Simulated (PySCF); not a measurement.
# doublet [C2H4F2]+: levels of theory compared

Aim: a comparison of 4 runs (UCAM-B3LYP/def2-SVPD, UM06-2X/def2-SVPD, UM06-L/def2-SVPD, UTPSS/def2-SVPD) of doublet [C2H4F2]+. 

Program for the calculation: PySCF 2.14.0.

### Step 1. The system as given

[C2H4F2]+: 8 atoms, total charge +1, spin state doublet. As SMILES of the parent species, `FCCF`. Geometry: relaxed at PBE0-D4/def2-TZVP. This is one conformer, not always the lowest. That shape belongs to the parent species and isn't relaxed for this state.

Bond lengths: F1–C2 1.378 Å, C2–C3 1.498 Å, C3–F4 1.378 Å, C2–H5 1.094 Å, C2–H6 1.095 Å, C3–H7 1.095 Å, C3–H8 1.094 Å. Some angles: F1–C2–C3 110.9°, C2–C3–F4 110.9°, F1–C2–H5 108.2°, F1–C2–H6 108.3°, C3–C2–H5 110.5°, C3–C2–H6 109.4°, C2–C3–H7 109.4°, C2–C3–H8 110.5°, F4–C3–H7 108.3°, F4–C3–H8 108.2°.

### Step 2. A single-point energy at UCAM-B3LYP/def2-SVPD (run 1)

The input, mol.xyz:

```xyz
8

F     -1.312370     0.775570     0.874010
C     -0.115750     0.716060     0.193200
C      0.217900    -0.696080    -0.177380
F     -0.618130    -1.153280    -1.172850
H     -0.201180     1.337840    -0.702830
H      0.670250     1.117960     0.841860
H      1.248900    -0.742470    -0.544780
H      0.110390    -1.355610     0.688780
```

The input, run.py:

```python
from pyscf import gto, dft

mol = gto.M(
    atom='mol.xyz',
    basis='def2-svpd',
    verbose=3,
    max_memory=1860,
    charge=1,
    spin=1,
)

mf = dft.UKS(mol)
mf.xc = 'cam-b3lyp'
mf.grids.level = 5
mf.conv_tol = 1e-10
mf.kernel()
if not mf.converged:
    mf = mf.newton().run(mf.mo_coeff, mf.mo_occ)

e_final = mf.e_tot
print(f'total energy: {e_final:.8f} hartree')
```

The run is started by

```
OMP_NUM_THREADS=1 python run.py
```

Output:

```text
WARN: HOMO -0.372153187590374 >= LUMO -0.372153187590375

converged SCF energy = -277.551923815305  <S^2> = 0.75389296  2S+1 = 2.0038892
total energy: -277.55192382 hartree
```

Wall time 86 s (1 thread of Arm Neoverse V2, shared host); peak memory 0.66 GiB.

### Step 3. A single-point energy at UM06-2X/def2-SVPD (run 2)

The input, run.py:

```python
from pyscf import gto, dft

mol = gto.Mole()
mol.atom = '''
F     -2.480020     1.465615     1.651640
C     -0.218736     1.353157     0.365095
C      0.411771    -1.315401    -0.335200
F     -1.168096    -2.179383    -2.216365
H     -0.380175     2.528151    -1.328156
H      1.266589     2.112638     1.590885
H      2.360079    -1.403065    -1.029485
H      0.208607    -2.561732     1.301606
'''
mol.verbose = 3
mol.unit = 'bohr'
mol.spin = 1
mol.max_memory = 1860
mol.charge = 1
mol.basis = 'def2-svpd'
mol.build()

calc0 = dft.UKS(mol)
calc0.xc = 'm06-2x'
calc0.grids.level = 5
calc0.conv_tol = 1e-10
calc0.kernel()
if not calc0.converged:
    calc0 = calc0.newton().run(calc0.mo_coeff, calc0.mo_occ)

energy = calc0.e_tot
print(f'total energy: {energy:.8f} hartree')
```

The run is started by

```
OMP_NUM_THREADS=1 python run.py
```

Output:

```text
WARN: HOMO -0.370315858301491 >= LUMO -0.37031585830149

converged SCF energy = -277.522743962587  <S^2> = 0.75519512  2S+1 = 2.0051884
total energy: -277.52274396 hartree
```

Wall time 2.7 min (1 thread of Arm Neoverse V2, shared host); peak memory 0.71 GiB.

Run 3 isn't shown in full; the table further down has it.

### Step 4. The energy at UTPSS/def2-SVPD (run 4)

The input, input.py:

```python
from pyscf import gto, dft

system = gto.M(
    atom='''
F     -1.312370     0.775570     0.874010
C     -0.115750     0.716060     0.193200
C      0.217900    -0.696080    -0.177380
F     -0.618130    -1.153280    -1.172850
H     -0.201180     1.337840    -0.702830
H      0.670250     1.117960     0.841860
H      1.248900    -0.742470    -0.544780
H      0.110390    -1.355610     0.688780
''',
    charge=1,
    spin=1,
    verbose=3,
    max_memory=1860,
    basis='def2-svpd',
)

calc0 = dft.UKS(system, xc='tpss')
calc0.conv_tol = 1e-10
calc0.grids.level = 5
calc0.kernel()
if not calc0.converged:
    calc0 = calc0.newton().run(calc0.mo_coeff, calc0.mo_occ)

e_tot = calc0.e_tot
print(f'total energy: {e_tot:.8f} hartree')
```

The run is started by

```
OMP_NUM_THREADS=1 python input.py
```

Output:

```text
converged SCF energy = -277.700703939622  <S^2> = 0.75159706  2S+1 = 2.0015964
total energy: -277.70070394 hartree
```

It took 2.2 min on 1 thread of Arm Neoverse V2, shared host; peak memory 0.71 GiB.

### Step 5. Overview of the runs

```csv
run,level,energy (Eh),HOMO energy (eV),LUMO energy (eV),⟨S²⟩,wall time
1,UCAM-B3LYP/def2-SVPD,-277.551924,-19.11,-13.81,0.754,86 s
2,UM06-2X/def2-SVPD,-277.522744,-19.21,-14.02,0.755,2.7 min
3,UM06-L/def2-SVPD,-277.617683,-16.09,-15.55,0.752,2.2 min
4,UTPSS/def2-SVPD,-277.700704,-15.96,-15.37,0.752,2.2 min
```

### Step 6. What came out

```
                                 quantity          value
                      run 4: total energy  -277.70070 Eh
run 4: HOMO energy (highest over α and β)      -15.96 eV
 run 4: LUMO energy (lowest over α and β)      -15.37 eV
                              run 4: ⟨S²⟩          0.752
```

**Reading.** Totals of different functionals can't be ranked against each other. All runs together took 8.5 min, the longest 2.7 min.
